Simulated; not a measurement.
Born–Oppenheimer molecular dynamics of C4H6 + H3N (14 atoms, charge 0, multiplicity 1). It starts from a relaxed structure.

Method: RKS B3LYP-D4/6-31G* in the program.

```yaml
ensemble: NVT, Nosé–Hoover chain
time_step: 0.25 fs
steps_asked: 166
set_temperature: 500 K
thermostat: time constant 100 fs, chain length 1
seed: 422429
```

Frames 0.25 fs apart, positions in Å, forces in eV/Å.

Velocities at 12.5 fs (Å/ps):

```
N -2.26 0.27 4.17
H 6.84 -4.48 3.52
H 3.68 16.25 -8.31
H 13.29 -11.40 33.52
C 2.81 3.67 -2.95
C -0.01 -3.92 -2.72
C -5.43 0.89 -4.55
C 1.90 1.45 0.51
H -1.69 -13.17 0.53
H 15.69 -4.15 2.39
H -27.86 -9.23 6.34
H -8.33 -30.26 31.11
H 29.31 11.93 -11.53
H 9.23 15.94 0.11
```

```xyz
14
Properties=species:S:1:pos:R:3:forces:R:3 time_fs=12.5 energy_less_start_eV=0.348 T=278
N 0.259 -0.271 -3.200 -0.19 -0.42 2.83
H -0.559 -0.610 -2.696 -0.21 0.48 0.35
H -0.102 0.208 -3.962 -0.66 1.03 -2.16
H 0.642 -1.137 -3.474 1.06 -1.09 -1.05
C -0.409 -0.789 2.896 0.14 -2.07 -1.02
C -0.326 0.222 2.028 1.25 -0.02 -0.90
C 0.159 0.112 0.622 -0.68 -1.46 0.83
C 0.484 1.133 -0.163 -0.35 0.66 -0.83
H -0.213 -1.857 2.547 -0.33 1.41 0.43
H -0.678 -0.708 3.934 -0.07 0.31 0.34
H -0.359 1.234 2.384 -0.48 0.59 0.25
H 0.228 -0.926 0.206 0.18 0.78 0.46
H 0.276 2.174 0.077 0.25 -0.03 0.44
H 0.808 0.973 -1.189 0.07 -0.16 0.03
14
Properties=species:S:1:pos:R:3:forces:R:3 time_fs=12.75 energy_less_start_eV=0.343 T=281
N 0.258 -0.271 -3.199 -0.17 -0.39 2.60
H -0.558 -0.611 -2.695 -0.28 0.48 0.37
H -0.101 0.213 -3.965 -0.55 0.85 -1.96
H 0.645 -1.141 -3.466 1.01 -0.96 -1.05
C -0.408 -0.788 2.896 0.15 -2.22 -0.97
C -0.326 0.221 2.027 1.22 0.07 -0.92
C 0.158 0.112 0.621 -0.68 -1.55 0.86
C 0.484 1.133 -0.163 -0.32 0.67 -0.87
H -0.213 -1.860 2.547 -0.33 1.48 0.44
H -0.675 -0.709 3.934 -0.08 0.33 0.32
H -0.366 1.232 2.386 -0.46 0.59 0.23
H 0.226 -0.933 0.214 0.18 0.90 0.43
H 0.283 2.177 0.075 0.23 -0.06 0.47
H 0.810 0.977 -1.189 0.07 -0.19 0.04
14
Properties=species:S:1:pos:R:3:forces:R:3 time_fs=13 energy_less_start_eV=0.335 T=287
N 0.258 -0.271 -3.198 -0.16 -0.36 2.31
H -0.556 -0.612 -2.693 -0.34 0.48 0.38
H -0.101 0.217 -3.969 -0.43 0.64 -1.69
H 0.650 -1.144 -3.458 0.94 -0.78 -1.03
C -0.408 -0.787 2.895 0.15 -2.35 -0.90
C -0.326 0.220 2.027 1.18 0.17 -0.92
C 0.157 0.112 0.620 -0.67 -1.62 0.89
C 0.485 1.133 -0.163 -0.29 0.68 -0.90
H -0.214 -1.862 2.547 -0.33 1.52 0.44
H -0.671 -0.709 3.935 -0.08 0.34 0.29
H -0.374 1.230 2.388 -0.44 0.59 0.21
H 0.224 -0.940 0.223 0.18 1.01 0.39
H 0.291 2.180 0.072 0.20 -0.09 0.50
H 0.812 0.981 -1.189 0.07 -0.22 0.04
14
Properties=species:S:1:pos:R:3:forces:R:3 time_fs=13.25 energy_less_start_eV=0.324 T=293
N 0.257 -0.271 -3.196 -0.15 -0.33 1.97
H -0.555 -0.612 -2.692 -0.40 0.48 0.38
H -0.101 0.223 -3.973 -0.29 0.41 -1.39
H 0.654 -1.148 -3.452 0.85 -0.57 -1.00
C -0.407 -0.787 2.894 0.15 -2.44 -0.82
C -0.326 0.218 2.026 1.14 0.28 -0.92
C 0.155 0.112 0.619 -0.66 -1.67 0.92
C 0.485 1.134 -0.163 -0.26 0.68 -0.93
H -0.215 -1.863 2.548 -0.31 1.54 0.43
H -0.667 -0.710 3.936 -0.08 0.35 0.25
H -0.381 1.229 2.389 -0.41 0.56 0.19
H 0.222 -0.946 0.231 0.18 1.10 0.35
H 0.299 2.183 0.070 0.18 -0.13 0.52
H 0.815 0.984 -1.188 0.06 -0.25 0.04
14
Properties=species:S:1:pos:R:3:forces:R:3 time_fs=13.5 energy_less_start_eV=0.313 T=300
N 0.256 -0.271 -3.195 -0.13 -0.30 1.60
H -0.554 -0.612 -2.690 -0.46 0.48 0.38
H -0.101 0.228 -3.979 -0.14 0.16 -1.06
H 0.660 -1.153 -3.446 0.74 -0.34 -0.96
C -0.406 -0.786 2.893 0.14 -2.51 -0.73
C -0.325 0.218 2.025 1.10 0.41 -0.90
C 0.154 0.112 0.618 -0.65 -1.70 0.95
C 0.485 1.134 -0.163 -0.23 0.67 -0.95
H -0.216 -1.863 2.549 -0.30 1.53 0.42
H -0.663 -0.710 3.938 -0.08 0.35 0.21
H -0.389 1.228 2.392 -0.39 0.52 0.16
H 0.220 -0.951 0.240 0.19 1.17 0.30
H 0.306 2.186 0.068 0.16 -0.16 0.55
H 0.817 0.988 -1.188 0.06 -0.28 0.04
14
Properties=species:S:1:pos:R:3:forces:R:3 time_fs=13.75 energy_less_start_eV=0.304 T=306
N 0.256 -0.271 -3.193 -0.10 -0.29 1.22
H -0.553 -0.612 -2.688 -0.50 0.47 0.38
H -0.101 0.234 -3.986 0.00 -0.09 -0.72
H 0.665 -1.158 -3.440 0.61 -0.10 -0.92
C -0.405 -0.786 2.892 0.12 -2.54 -0.62
C -0.325 0.217 2.024 1.05 0.54 -0.88
C 0.152 0.112 0.617 -0.64 -1.70 0.98
C 0.486 1.135 -0.163 -0.21 0.66 -0.96
H -0.217 -1.863 2.551 -0.28 1.50 0.40
H -0.659 -0.710 3.939 -0.07 0.36 0.15
H -0.397 1.227 2.394 -0.36 0.47 0.12
H 0.219 -0.956 0.248 0.19 1.23 0.24
H 0.314 2.189 0.067 0.13 -0.19 0.57
H 0.820 0.991 -1.188 0.05 -0.30 0.04
14
Properties=species:S:1:pos:R:3:forces:R:3 time_fs=14 energy_less_start_eV=0.298 T=311
N 0.255 -0.271 -3.192 -0.07 -0.28 0.85
H -0.553 -0.612 -2.686 -0.53 0.46 0.36
H -0.101 0.239 -3.992 0.13 -0.34 -0.39
H 0.672 -1.163 -3.435 0.48 0.14 -0.87
C -0.405 -0.785 2.891 0.11 -2.55 -0.51
C -0.325 0.216 2.023 1.00 0.67 -0.84
C 0.150 0.112 0.616 -0.62 -1.68 1.01
C 0.486 1.135 -0.164 -0.19 0.64 -0.96
H -0.219 -1.861 2.552 -0.26 1.45 0.38
H -0.656 -0.710 3.940 -0.07 0.37 0.09
H -0.406 1.226 2.396 -0.33 0.41 0.08
H 0.217 -0.960 0.257 0.20 1.26 0.18
H 0.322 2.191 0.065 0.11 -0.22 0.58
H 0.822 0.994 -1.188 0.05 -0.33 0.04
14
Properties=species:S:1:pos:R:3:forces:R:3 time_fs=14.25 energy_less_start_eV=0.294 T=313
N 0.255 -0.271 -3.190 -0.03 -0.28 0.50
H -0.552 -0.611 -2.684 -0.56 0.45 0.34
H -0.101 0.245 -3.999 0.26 -0.57 -0.07
H 0.678 -1.167 -3.430 0.35 0.38 -0.82
C -0.404 -0.785 2.890 0.08 -2.52 -0.39
C -0.325 0.215 2.022 0.94 0.81 -0.79
C 0.149 0.112 0.615 -0.60 -1.64 1.03
C 0.487 1.136 -0.164 -0.17 0.61 -0.96
H -0.220 -1.858 2.554 -0.23 1.37 0.34
H -0.652 -0.710 3.942 -0.07 0.37 0.03
H -0.414 1.226 2.398 -0.29 0.33 0.03
H 0.216 -0.964 0.266 0.20 1.28 0.11
H 0.330 2.194 0.065 0.08 -0.25 0.60
H 0.825 0.997 -1.188 0.04 -0.35 0.04
14
Properties=species:S:1:pos:R:3:forces:R:3 time_fs=14.5 energy_less_start_eV=0.294 T=313
N 0.254 -0.271 -3.189 0.00 -0.28 0.17
H -0.553 -0.610 -2.681 -0.57 0.44 0.32
H -0.101 0.250 -4.006 0.37 -0.78 0.23
H 0.685 -1.172 -3.426 0.21 0.61 -0.76
C -0.403 -0.785 2.889 0.06 -2.46 -0.26
C -0.324 0.214 2.021 0.88 0.96 -0.74
C 0.147 0.111 0.614 -0.58 -1.57 1.06
C 0.487 1.137 -0.164 -0.15 0.57 -0.95
H -0.222 -1.855 2.556 -0.19 1.26 0.30
H -0.648 -0.710 3.943 -0.06 0.37 -0.04
H -0.423 1.226 2.400 -0.26 0.25 -0.02
H 0.215 -0.966 0.275 0.21 1.27 0.04
H 0.338 2.196 0.064 0.06 -0.28 0.61
H 0.828 1.000 -1.188 0.04 -0.37 0.04
14
Properties=species:S:1:pos:R:3:forces:R:3 time_fs=14.75 energy_less_start_eV=0.297 T=311
N 0.253 -0.271 -3.187 0.04 -0.30 -0.12
H -0.553 -0.609 -2.679 -0.57 0.43 0.28
H -0.100 0.254 -4.013 0.47 -0.97 0.50
H 0.691 -1.176 -3.422 0.07 0.83 -0.71
C -0.402 -0.785 2.888 0.03 -2.37 -0.14
C -0.324 0.213 2.020 0.81 1.10 -0.67
C 0.146 0.111 0.614 -0.56 -1.48 1.08
C 0.487 1.137 -0.164 -0.13 0.53 -0.93
H -0.224 -1.851 2.558 -0.16 1.13 0.25
H -0.645 -0.709 3.945 -0.06 0.38 -0.10
H -0.432 1.226 2.403 -0.22 0.17 -0.07
H 0.213 -0.968 0.285 0.21 1.25 -0.04
H 0.346 2.198 0.064 0.03 -0.30 0.63
H 0.830 1.003 -1.188 0.03 -0.39 0.03
14
Properties=species:S:1:pos:R:3:forces:R:3 time_fs=15 energy_less_start_eV=0.303 T=308
N 0.253 -0.272 -3.186 0.08 -0.31 -0.38
H -0.554 -0.607 -2.676 -0.55 0.42 0.24
H -0.100 0.258 -4.020 0.55 -1.14 0.75
H 0.698 -1.180 -3.419 -0.06 1.02 -0.66
C -0.402 -0.786 2.887 -0.01 -2.24 0.00
C -0.323 0.212 2.019 0.74 1.23 -0.60
C 0.144 0.110 0.613 -0.53 -1.36 1.09
C 0.488 1.138 -0.164 -0.12 0.48 -0.90
H -0.226 -1.846 2.560 -0.12 0.97 0.20
H -0.641 -0.708 3.946 -0.06 0.38 -0.16
H -0.441 1.226 2.405 -0.18 0.08 -0.12
H 0.212 -0.969 0.294 0.22 1.20 -0.12
H 0.354 2.200 0.064 0.01 -0.32 0.63
H 0.833 1.005 -1.187 0.03 -0.40 0.03
14
Properties=species:S:1:pos:R:3:forces:R:3 time_fs=15.25 energy_less_start_eV=0.311 T=303
N 0.252 -0.272 -3.184 0.12 -0.33 -0.60
H -0.555 -0.605 -2.673 -0.53 0.41 0.20
H -0.099 0.262 -4.026 0.61 -1.28 0.96
H 0.705 -1.183 -3.416 -0.18 1.19 -0.60
C -0.401 -0.786 2.886 -0.04 -2.08 0.12
C -0.323 0.212 2.018 0.67 1.36 -0.53
C 0.142 0.110 0.612 -0.50 -1.22 1.10
C 0.488 1.139 -0.165 -0.11 0.42 -0.87
H -0.228 -1.841 2.563 -0.07 0.78 0.14
H -0.638 -0.707 3.948 -0.05 0.38 -0.23
H -0.450 1.227 2.407 -0.13 0.00 -0.17
H 0.212 -0.970 0.303 0.22 1.14 -0.20
H 0.363 2.202 0.065 -0.02 -0.34 0.64
H 0.835 1.007 -1.187 0.02 -0.41 0.03
```

Of the whole run (42 fs, mean temperature of the second half 262 K): The conserved energy stayed within 0.097 meV per atom of its start (net change 0.068 meV per atom), so the integration is sound. The mean temperature of the second half is 48 % below the set value. A run of 0.042 ps of so small a system gives no equilibrium averages.

Run time: 7.8 min on 2 threads of Arm Neoverse N1, on a shared host, peak memory 0.16 GiB.
